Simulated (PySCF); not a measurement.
**Checking a proposed structure**

A compound C$_{4}$H$_{9}$NO gives the data below (simulated from a calculation) and was assigned the structure `CC(C)C(N)=O`.

¹³C{¹H} NMR (computed): δ 176.4 (C), 39.6 (CH2), 21.7 (CH2), 16.4 (CH3).

¹H NMR (300 MHz, computed): δ 4.81 (br, 1H), 4.62 (br, 1H), 2.08 (t, 2H), 1.66 (m, 2H), 0.91 (t, 3H).

Calculated, not measured (PySCF): σ from GIAO-B97-2/pcSseg-2, geometry: PBE0-D3(BJ)/def2-TZVP. A single conformation, equivalent nuclei averaged, relativity neglected, no solvent.

δ = σ(ref) − σ, references computed at the same level: TMS for ¹H (σ = 31.64 ppm) and ¹³C (σ = 185.38 ppm).

Task: Compare with the shifts computed for the proposed structure, pairing carbons in order of shift.

Result: Atom-mapped SMILES (the numbers label the heavy atoms): `[CH3:1][CH:2]([CH3:3])[C:4]([NH2:5])=[O:6]`; H(Xn) means a hydrogen on atom n.

```tsv
atom	computed for proposal	given list	difference
C4	181.9	176.4	+5.5
C2	40.5	39.6	+0.9
C1	22.5	21.7	+0.8
C3	22.5	16.4	+6.1
```

The rms difference is 4.1 ppm and the largest +6.1 ppm at C3 (methyl carbon). The proposal also would give 3 carbon signals, not 4. The carbon types in order of shift don't match either: C, CH, CH3, CH3 for the proposal against C, CH2, CH2, CH3 in the data. The proposal doesn't fit.

Task: Which isomer fits?

Result: SMILES CCCC(N)=O.

1. Carbon types of the structure: 1 × C, 2 × CH2, 1 × CH3, leaving 2 H on heteroatoms.
2. δC 176.4: amide carbonyl carbon; it is a carbonyl in resonance with an O or N lone pair, the region of acids, esters and amides.
3. δC 39.6: sp3 CH2 α to a carbonyl; α to the electron-withdrawing carbonyl group.
4. δH 4.81, 4.62: hydrogen on an amide-type nitrogen; labile proton, position sensitive to the medium.
5. δH 0.91: hydrogen on a methyl carbon; far from electronegative atoms and π systems.

Other isomers checked: CCC(=O)NC (rms 5.5 ppm).

The shifts were computed for this structure.

Exchangeable OH/NH protons stand at their gas-phase positions; hydrogen bonding in a real sample shifts them, mostly to higher δ. Rotation about the amide-type C–N bond is slow at room temperature, so the two groups on nitrogen are listed apart. Shifts are as computed. Against solution values, carbons near 30 ppm lie about +3 ppm off and those near 130 ppm about +7 ppm. Of 1211 compounds with measured shifts, 218 miss one by over three times the rms of a fit or turn the order of signals round; such compounds aren't used in these exercises. Hydrogen bonding in solution deshields acid and N–H amide carbonyl carbons by as much as 10 ppm beyond these values. Multiplicities follow the n + 1 count of equivalent neighbours, as no J values were calculated; m marks all less simple cases, F and P coupling included.

Timing: 3 timed runs behind this (B97-2/pcSseg-2 NMR shielding; inputs of 15 atoms) took 47 to 49 s of wall time each, on one thread of Arm Neoverse V1. The hosts were shared with other jobs, which can slow a run.
